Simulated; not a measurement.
Consider the isomerisation: `FC1(F)CCC1` → `C/C(F)=C/CF`.

Calculated with an electronic-structure code (gas phase, PBE0-D4/def2-TZVP geometries, no zero-point term in ΔE). CCSD(T)/CBS adds triple-zeta CCSD(T) − MP2 to the extrapolated MP2 energy (def2 sets, frozen cores). DFT in def2-TZVPP. Each species was taken in one conformer, which may not be the lowest.

```csv
level,ΔE (kJ/mol)
PBE0-D4,28.9
r2SCANh-D4,22.1
r2SCAN0-D4,27.6
BHLYP-D4,13.0
PBE0,27.5
HF/def2-SVP,16.9
MP2/def2-SVP,34.7
HF/def2-QZVPP,8.0
```

(1) What does CCSD(T)/CBS give? (Estimate.)

(2) What do rigid-rotor, harmonic-oscillator terms from PBE0-D4/def2-TZVP frequencies (298.15 K, 1 bar) make of the CCSD(T)/CBS value? (Estimate.)

Largest T1 diagnostic among the species: 0.011.

Results:

(1) The calculation gave: +20.5 kJ/mol. The listed levels differ from it by 8.4, 1.6, 7.1, -7.5, 7.0, -3.6, 14.2, -12.5 kJ/mol.

(2) The program gave: ΔZPE = -3.7 kJ/mol, ΔH = +19.9 kJ/mol, ΔS = 28 J/(mol·K), ΔG = +11.6 kJ/mol.

Leaving LDA and LC-ωPBE aside and taking each functional with its dispersion term where it has one, the values, not all of them listed here, spread over 43.2 kJ/mol, from BLYP-D4 to PBE-QIDH. LDA lies +21.5 kJ/mol from PBE without D4. The D4 term adds +3.1 kJ/mol with B3LYP and +1.4 kJ/mol with PBE0; it sums over pairs of atoms, weighted by their polarisabilities, and B3LYP, whose exchange is more repulsive, gets the larger term. From r2SCAN to r2SCAN0 (25 % exact exchange), in def2-TZVPP and without D4, ΔE moves by +9.2 kJ/mol.

B3LYP here is the variant with VWN-RPA as its local correlation; programs differ in this.

CCSD(T)/CBS has its own doubt, a few kJ/mol and more with outer-core shells, so smaller differences from it don't rank the levels.

Wall-clock times of runs on species here (12 atoms): BLYP-D4/def2-TZVPP single point (2 runs), 2 to 2.1 s each; PBE0-D4/def2-TZVPP single point (2 runs), 2.7 to 3 s each; r2SCAN0-D4/def2-TZVPP single point (2 runs), 4.7 to 4.9 s each; CCSD(T)/def2-SVP single point (2 runs), 8.5 to 11 s each; MP2/def2-QZVPP single point (2 runs), 26 to 29 s each; CCSD(T)/def2-TZVPP single point (2 runs), 4.5 to 5.3 min each. They ran on 4 threads of Arm Neoverse V1 (where recorded). Some hosts were shared, so the times are rough. The program was a development build.
